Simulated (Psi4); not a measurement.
# CCSD/aug-cc-pVDZ run of SOF2 (thionyl fluoride)

Aim: the vertical singlet–triplet gap of SOF2 (thionyl fluoride) at CCSD/aug-cc-pVDZ, from 2 runs. 

The results are computed with Psi4 1.11.

1 further run of the same task is left out (set aside as unsound or not needed).

## Step 1: The system as given

The species is SOF2 (4 atoms), meant as a singlet with charge 0. As SMILES, `O=S(F)F`. Geometry: relaxed at PBE0-D4/def2-TZVP.

Bond lengths: O1–S2 1.419 Å, S2–F3 1.588 Å, S2–F4 1.588 Å. Angles: O1–S2–F3 106.5°, O1–S2–F4 106.4°, F3–S2–F4 93.0°.

## Step 2: The energy at CCSD/aug-cc-pVDZ

input.json reads:

```json
{
 "schema_name": "qcschema_input",
 "schema_version": 1,
 "molecule": {
  "schema_name": "qcschema_molecule",
  "schema_version": 2,
  "symbols": ["O", "S", "F", "F"],
  "geometry": [1.76198064, 0.12585576, -1.92336325, -0.28591556, -0.80540127, -0.46430571, -2.12480805, 1.51971775, 0.00075589, 0.64874298, -0.84017224, 2.38691307],
  "molecular_charge": 0,
  "molecular_multiplicity": 1,
  "fix_symmetry": "c1"
 },
 "driver": "energy",
 "model": {
  "method": "ccsd",
  "basis": "aug-cc-pVDZ"
 },
 "keywords": {
  "puream": true,
  "e_convergence": 1e-09,
  "d_convergence": 1e-08,
  "scf_type": "pk",
  "num_frozen_docc": 8
 }
}
```

On the command line:

```bash
$ psi4 --qcschema input.json -n 1 --memory 1600MB
```

stdout:

```text
Psi4 1.11 release

   => Loading Basis Set <=

    Name: AUG-CC-PVDZ
    Role: ORBITAL
    Keyword: BASIS

         ---------------------------------------------------------
                                   SCF
                              RHF Reference
                        1 Threads,   1525 MiB Core
         ---------------------------------------------------------

  ==> Geometry <==

    Molecular point group: c1
    Full point group: C1

    Geometry (in Bohr), charge = 0, multiplicity = 1:

       Center              X                  Y                   Z               Mass
    ------------   -----------------  -----------------  -----------------  -----------------
         O            1.866692889290     0.251804310657    -1.920490544578    15.994914619570
         S           -0.181203310710    -0.679452719343    -0.461433004578    31.972071174400
         F           -2.020095800710     1.645666300657     0.003628595422    18.998403162730
         F            0.753455229290    -0.714223689343     2.389785775422    18.998403162730

  Running in c1 symmetry.

  Rotational constants: A =      0.28509  B =      0.27837  C =      0.16483 [cm^-1]
  Rotational constants: A =   8546.79327  B =   8345.33366  C =   4941.51750 [MHz]
  Nuclear repulsion =  193.929517276310037

  Charge       = 0
  Multiplicity = 1
  Electrons    = 42
  Nalpha       = 21
  Nbeta        = 21

  ==> Algorithm <==

  SCF Algorithm Type is PK.
  DIIS enabled.
  MOM disabled.
  Fractional occupation disabled.
  Guess Type is SAD.
  Energy threshold   = 1.00e-09
  Density threshold  = 1.00e-08
  Integral threshold = 1.00e-12

  ==> Primary Basis <==

  Basis Set: AUG-CC-PVDZ
    Blend: AUG-CC-PVDZ
    Number of shells: 38
    Number of basis functions: 96
    Number of Cartesian functions: 104
    Spherical Harmonics?: true
    Max angular momentum: 2

  ==> Integral Setup <==

  Using in-core PK algorithm.
   Calculation information:
      Number of atoms:                   4
      Number of AO shells:              38
      Number of primitives:            128
      Number of atomic orbitals:       104
      Number of basis functions:        96

      Integral cutoff                 1.00e-12
      Number of threads:                 1

  Performing in-core PK
  Using 21682992 doubles for integral storage.
  We computed 274266 shell quartets total.
  Whereas there are 274911 unique shell quartets.

  ==> DiskJK: Disk-Based J/K Matrices <==

    J tasked:                  Yes
    K tasked:                  Yes
    wK tasked:                  No
    Memory [MiB]:             1144
    Schwarz Cutoff:          1E-12

  Minimum eigenvalue in the overlap matrix is 2.0790996335E-03.
  Reciprocal condition number of the overlap matrix is 3.4396388788E-04.
    Using symmetric orthogonalization.

  ==> Pre-Iterations <==

  SCF Guess: Superposition of Atomic Densities via on-the-fly atomic UHF (no occupation information).

   -------------------------
    Irrep   Nso     Nmo
   -------------------------
     A         96      96
   -------------------------
    Total      96      96
   -------------------------

  ==> Iterations <==

                        Total Energy        Delta E     RMS |[F,P]|

   @RHF iter SAD:  -671.04286436852487   -6.71043e+02   0.00000e+00
   @RHF iter   1:  -671.08755620206284   -4.46918e-02   6.38045e-03 ADIIS/DIIS
   @RHF iter   2:  -671.16439839740451   -7.68422e-02   4.66531e-03 ADIIS/DIIS
   @RHF iter   3:  -671.23666342785259   -7.22650e-02   5.74552e-04 ADIIS/DIIS
   @RHF iter   4:  -671.23793187109368   -1.26844e-03   2.14706e-04 ADIIS/DIIS
   @RHF iter   5:  -671.23814358766174   -2.11717e-04   5.63213e-05 DIIS
   @RHF iter   6:  -671.23816357016710   -1.99825e-05   1.75726e-05 DIIS
   @RHF iter   7:  -671.23816837953314   -4.80937e-06   4.27557e-06 DIIS
   @RHF iter   8:  -671.23816866217589   -2.82643e-07   9.06265e-07 DIIS
   @RHF iter   9:  -671.23816867458424   -1.24083e-08   1.78026e-07 DIIS
   @RHF iter  10:  -671.23816867510891   -5.24665e-10   6.46333e-08 DIIS
   @RHF iter  11:  -671.23816867519133   -8.24230e-11   1.80224e-08 DIIS
   @RHF iter  12:  -671.23816867519758   -6.25278e-12   5.01611e-09 DIIS
  Energy and wave function converged.

  ==> Post-Iterations <==

    Orbital Energies [Eh]
    ---------------------

    Doubly Occupied:

       1A    -92.267287     2A    -26.379018     3A    -26.378997
       4A    -20.620492     5A     -9.238306     6A     -6.920282
       7A     -6.919692     8A     -6.915799     9A     -1.721147
      10A     -1.661236    11A     -1.466338    12A     -0.990901
      13A     -0.823699    14A     -0.797846    15A     -0.773741
      16A     -0.721965    17A     -0.709149    18A     -0.686567
      19A     -0.609305    20A     -0.560675    21A     -0.498150

    Virtual:

      22A      0.066755    23A      0.077429    24A      0.080545
      25A      0.095777    26A      0.139759    27A      0.180553
      28A      0.209932    29A      0.226605    30A      0.234752
      31A      0.242169    32A      0.262963    33A      0.272637
      34A      0.323108    35A      0.328308    36A      0.334239
      37A      0.340372    38A      0.422330    39A      0.426295
      40A      0.463759    41A      0.466243    42A      0.538003
      43A      0.545394    44A      0.574858    45A      0.650136
      46A      0.765543    47A      0.858113    48A      0.910278
      49A      0.956541    50A      0.961777    51A      1.005224
      52A      1.060775    53A      1.072110    54A      1.083138
      55A      1.197971    56A      1.227631    57A      1.282881
      58A      1.305743    59A      1.323148    60A      1.343914
      61A      1.349110    62A      1.431547    63A      1.557776
      64A      1.560205    65A      1.565376    66A      1.586727
      67A      1.599035    68A      1.665756    69A      1.666818
      70A      1.704481    71A      1.754038    72A      1.779398
      73A      1.831796    74A      1.936372    75A      1.969757
      76A      2.152147    77A      2.262074    78A      2.272343
      79A      2.960047    80A      3.212825    81A      3.220028
      82A      3.598394    83A      3.608255    84A      3.672492
      85A      3.688179    86A      3.868543    87A      4.786634
      88A      4.832115    89A      4.850176    90A      4.883546
      91A      4.912615    92A      4.950311    93A      4.987082
      94A      4.988349    95A      5.039094    96A      5.151850

    Final Occupation by Irrep:
              A
    DOCC [    21 ]
    NA   [    21 ]
    NB   [    21 ]

  @RHF Final Energy:  -671.23816867519758

   => Energetics <=

    Nuclear Repulsion Energy =            193.9295172763100368
    One-Electron Energy =               -1315.0141876827131000
    Two-Electron Energy =                 449.8465017312055352
    Total Energy =                       -671.2381686751975849

Computation Completed

Properties will be evaluated at   0.000000,   0.000000,   0.000000 [a0]

Properties computed using the SCF density matrix

 Multipole Moments:

 ------------------------------------------------------------------------------------
     Multipole            Electronic (a.u.)      Nuclear  (a.u.)        Total (a.u.)
 ------------------------------------------------------------------------------------

 L = 1.  Multiply by 2.5417464519 to convert [e a0] to [Debye]
 Dipole X            :         -1.1815133            0.6345250           -0.5469883
 Dipole Y            :         -0.1497326           -0.4738255           -0.6235582
 Dipole Z            :          1.2249957           -1.2061231            0.0188726
 Magnitude           :                                                    0.8296850

 ------------------------------------------------------------------------------------

	total time  =          4 seconds =       0.07 minutes
 MINTS: Wrapper to libmints.

   Calculation information:
      Number of threads:                 1
      Number of atoms:                   4
      Number of AO shells:              38
      Number of SO shells:              38
      Number of primitives:            128
      Number of atomic orbitals:       104
      Number of basis functions:        96

      Number of irreps:                  1
      Integral cutoff                 1.00e-12
      Number of functions per irrep: [  96 ]

 OEINTS: Overlap, kinetic, potential, dipole, and quadrupole integrals
         stored in file 35.

      Computing two-electron integrals...done
      Computed 10662835 non-zero two-electron integrals.
        Stored in file 33.

	Wfn Parameters:
	--------------------
	Wavefunction         = CCSD
	Number of irreps     = 1
	Number of MOs        = 96
	Number of active MOs = 88
	AO-Basis             = NONE
	Semicanonical        = false
	Reference            = RHF
	Print Level          = 1

	IRREP	# MOs	# FZDC	# DOCC	# SOCC	# VIRT	# FZVR
	-----	-----	------	------	------	------	------
	 A	   96	    8	    13	    0	    75	    0
	Transforming integrals...
	IWL integrals will be deleted.
	(OO|OO)...
	Presorting SO-basis two-electron integrals.
	Sorting File: SO Ints (nn|nn) nbuckets = 1
	Constructing frozen core operators
	Starting first half-transformation.
	Sorting half-transformed integrals.
	First half integral transformation complete.
	Starting second half-transformation.
	Two-electron integral transformation complete.
	(OO|OV)...
	Starting second half-transformation.
	Two-electron integral transformation complete.
	(OO|VV)...
	Starting second half-transformation.
	Two-electron integral transformation complete.
	(OV|OO)...
	Starting first half-transformation.
	Sorting half-transformed integrals.
	First half integral transformation complete.
	Starting second half-transformation.
	Two-electron integral transformation complete.
	(OV|OV)...
	Starting second half-transformation.
	Two-electron integral transformation complete.
	(OV|VV)...
	Starting second half-transformation.
	Two-electron integral transformation complete.
	(VV|OO)...
	Starting first half-transformation.
	Sorting half-transformed integrals.
	First half integral transformation complete.
	Starting second half-transformation.
	Two-electron integral transformation complete.
	(VV|OV)...
	Starting second half-transformation.
	Two-electron integral transformation complete.
	(VV|VV)...
	Starting second half-transformation.
	Two-electron integral transformation complete.
	Frozen core energy     =   -720.42527488586677

	Size of irrep 0 of <ab|cd> integrals:     31.641 (MW) /    253.125 (MB)
	Total:                                    31.641 (MW) /    253.125 (MB)

	Size of irrep 0 of <ia|bc> integrals:      5.484 (MW) /     43.875 (MB)
	Total:                                     5.484 (MW) /     43.875 (MB)

	Size of irrep 0 of tijab amplitudes:       0.951 (MW) /      7.605 (MB)
	Total:                                     0.951 (MW) /      7.605 (MB)

	Nuclear Rep. energy          =    193.92951727631004
	SCF energy                   =   -671.23816867519758
	One-electron energy          =   -265.44338230263344
	Two-electron energy          =    120.70097123698868
	Reference energy             =   -671.23816867520145

	total time  =          6 seconds =       0.10 minutes
            **************************
            *                        *
            *        CCENERGY        *
            *                        *
            **************************

    Nuclear Rep. energy (wfn)     =  193.929517276310037
    SCF energy          (wfn)     = -671.238168675197585
    Reference energy    (file100) = -671.238168675201450

    Input parameters:
    -----------------
    Wave function   =     CCSD
    Reference wfn   =     RHF
    Brueckner       =     No
    Memory (Mbytes) =     1600.0
    Maxiter         =     50
    R_Convergence   =     1.0e-07
    E_Convergence   =     1.0e-09
    Restart         =     Yes
    DIIS            =     Yes
    AO Basis        =     NONE
    ABCD            =     NEW
    Cache Level     =     2
    Cache Type      =     LOW
    Print Level     =     1
    Num. of threads =     1
    # Amps to Print =     10
    Print MP2 Amps? =     No
    Analyze T2 Amps =     No
    Print Pair Ener =     No
    Local CC        =     No
    SCS-MP2         =     False
    SCSN-MP2        =     False
    SCS-CCSD        =     False

MP2 correlation energy -0.7642163756796090
                Solving CC Amplitude Equations
                ------------------------------
  Iter             Energy              RMS        T1Diag      D1Diag    New D1Diag    D2Diag
  ----     ---------------------    ---------   ----------  ----------  ----------   --------
     0        -0.764216375679609    0.000e+00    0.000000    0.000000    0.000000    0.145243
     1        -0.740946418825805    9.766e-02    0.015759    0.044775    0.044775    0.143812
     2        -0.761921942143237    3.763e-02    0.014554    0.040162    0.040162    0.152362
     3        -0.767788845425740    1.559e-02    0.017684    0.050169    0.050169    0.157672
     4        -0.767472764164619    4.144e-03    0.018410    0.052264    0.052264    0.158259
     5        -0.767437833624258    2.184e-03    0.018789    0.053699    0.053699    0.158309
     6        -0.767505341690213    6.438e-04    0.018911    0.054146    0.054146    0.158316
     7        -0.767495385865169    2.430e-04    0.018933    0.054223    0.054223    0.158294
     8        -0.767488444314248    6.313e-05    0.018935    0.054228    0.054228    0.158290
     9        -0.767491249458237    2.428e-05    0.018935    0.054225    0.054225    0.158292
    10        -0.767490052327350    9.913e-06    0.018935    0.054222    0.054222    0.158292
    11        -0.767490061303972    3.350e-06    0.018935    0.054220    0.054220    0.158292
    12        -0.767489989014669    1.508e-06    0.018935    0.054219    0.054219    0.158292
    13        -0.767490003582060    6.018e-07    0.018935    0.054219    0.054219    0.158292
    14        -0.767490001998168    2.419e-07    0.018935    0.054219    0.054219    0.158292
    15        -0.767490006166606    9.450e-08    0.018935    0.054219    0.054219    0.158292
    16        -0.767490007837056    3.196e-08    0.018935    0.054219    0.054219    0.158292
    17        -0.767490007712989    1.477e-08    0.018935    0.054219    0.054219    0.158292
    18        -0.767490007933162    4.935e-09    0.018935    0.054219    0.054219    0.158292

    Iterations converged.

    Largest TIA Amplitudes:
              4   4        -0.0243325499
             11   0        -0.0242253177
             11   4        -0.0233867627
             10   5        -0.0217363392
              9   0        -0.0196660812
             12   5         0.0189215380
              4   0        -0.0185052358
              6   5         0.0182046771
             12   3         0.0164894427
             10   1         0.0154616159

    Largest TIjAb Amplitudes:
     12  12   5   5        -0.0323260561
     12  12   4   4        -0.0223112630
     11  11   4   4        -0.0215617474
     11  11   0   4        -0.0196041065
     11  11   4   0        -0.0196041065
     11  11   0   0        -0.0193291874
     12  12   0   4        -0.0176004378
     12  12   4   0        -0.0176004378
      4   4   4   4        -0.0168104946
     11  11   4  20        -0.0159801406

    SCF energy       (wfn)                    = -671.238168675197585
    Reference energy (file100)                = -671.238168675201450

    Opposite-spin MP2 correlation energy      =   -0.551059580200231
    Same-spin MP2 correlation energy          =   -0.213156795479378
    Singles MP2 correlation energy            =   -0.000000000000000
    MP2 correlation energy                    =   -0.764216375679609
      * MP2 total energy                      = -672.002385050881003

    Opposite-spin CCSD correlation energy     =   -0.580254958289623
    Same-spin CCSD correlation energy         =   -0.187235049643539
    Singles CCSD correlation energy           =    0.000000000000000
    CCSD correlation energy                   =   -0.767490007933162
      * CCSD total energy                     = -672.005658683134584

    Psi4 run time: 0:00:33.45
```

The result, in JSON:

```text
{
 "driver": "energy",
 "model": {
  "method": "ccsd",
  "basis": "aug-cc-pVDZ"
 },
 "success": true,
 "return_result": -672.0056586831346,
 "properties": {
  "calcinfo_nbasis": 96,
  "calcinfo_nmo": 96,
  "calcinfo_nalpha": 21,
  "calcinfo_nbeta": 21,
  "calcinfo_natom": 4,
  "nuclear_repulsion_energy": 193.92951727631004,
  "return_energy": -672.0056586831346,
  "scf_one_electron_energy": -1315.014187682713,
  "scf_two_electron_energy": 449.84650173120554,
  "scf_dipole_moment": [-0.5469883257423271, -0.6235581714459517, 0.01887257893553418],
  "scf_total_energy": -671.2381686751976,
  "scf_iterations": 12,
  "mp2_same_spin_correlation_energy": -0.21315679547937783,
  "mp2_opposite_spin_correlation_energy": -0.5510595802002312,
  "mp2_singles_energy": -3.38666200554194e-27,
  "mp2_doubles_energy": -0.764216375679609,
  "mp2_correlation_energy": -0.764216375679609,
  "mp2_total_energy": -672.002385050881,
  "ccsd_same_spin_correlation_energy": -0.1872350496435391,
  "ccsd_opposite_spin_correlation_energy": -0.5802549582896227,
  "ccsd_singles_energy": 0.0,
  "ccsd_doubles_energy": -0.7674900079331618,
  "ccsd_correlation_energy": -0.7674900079331616,
  "ccsd_total_energy": -672.0056586831346,
  "ccsd_iterations": 18
 }
}
```

Wall time 35 s (1 thread of INTEL XEON PLATINUM 8581C at 2.10GHz (Emerald Rapids), shared host); peak memory 0.78 GiB.

(Part 1 of 2 ends here.)
